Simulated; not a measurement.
Input: A basis named .json is the Basis Set Exchange file of that set.

Input:
```yaml
crystal:
  periodic: [false, false, false]
  atoms:
    - {symbol: C, position_ang: [-0.00000000, 0.00000000, -0.00000000]}
    - {symbol: Cl, position_ang: [1.03270813, 1.04102812, 1.00808710]}
    - {symbol: Cl, position_ang: [-1.00558480, -1.02967179, 1.04644180]}
    - {symbol: Cl, position_ang: [-1.04891159, 1.01361708, -1.01923016]}
    - {symbol: Cl, position_ang: [1.02178826, -1.02497341, -1.03529874]}
basis:
  gaussian:
    orbitals: aug-cc-pV_T+d_Z.json
    fitting: {mean_field: def2-universal-jkfit, correlation: aug-cc-pVTZ-RIFIT.json}
total_charge: 1
magnetization: {spin_polarized: true, initial_magnetization: 1}
correlation: {method: mp2, electrons: outside_noble_gas}
```

What final total energy does it print?

-1876.42650 Eh (RI-MP2/aug-cc-pV(T+d)Z). The basis has 266 functions.
